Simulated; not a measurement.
Species: C$_{4}$H$_{8}$, charge 0, singlet. C4H8 (2-methylprop-1-ene, SMILES C=C(C)C).
B3LYP-D3(BJ)/def2-TZVP minimum from the program:
```xyz
12

C      0.0065     0.0014     1.4542
C      0.0006     0.0001     0.1241
H      0.0048     0.9250     2.0197
H      0.0131    -0.9212     2.0214
C     -0.0087     1.2699    -0.6778
H     -0.0098     2.1526    -0.0389
H      0.8653     1.3203    -1.3345
H     -0.8890     1.3125    -1.3267
C      0.0027    -1.2712    -0.6754
H      0.0095    -2.1526    -0.0350
H     -0.8771    -1.3229    -1.3243
H      0.8771    -1.3150    -1.3320
```

Atomisation energy term by term, kcal/mol (programs: the program). Open shells are spin-unrestricted; no spin-orbit coupling. Cores are frozen in correlated methods. Rows without X2C or -DK are non-relativistic. CBS(X,Y): correlation extrapolated as X^-3, Hartree-Fock from the larger set. A bracket is a step between two methods taken in the basis named. '+ core + X2C': CCSD(T) terms for core correlation (cc-pwCVTZ) and scalar relativity (cc-pVTZ-DK). For partners of very few electrons the exact lower level stands in for a higher one.

```tsv
term	basis	kcal/mol
Hartree-Fock	cc-pVQZ	882.21
CCSD correlation	CBS(cc-pVTZ,cc-pVQZ)	258.64
(T)	CBS(cc-pVTZ,cc-pVQZ)	15.38
CCSDT(Q) - CCSD(T)	cc-pVDZ	0.52
core correlation	cc-pwCVTZ	4.61
scalar relativity	X2C, cc-pVTZ-DK	-0.71
minus zero-point energy	B3LYP-D3(BJ)/def2-TZVP, harmonic	-67.51
sum: D0		1093.2
```
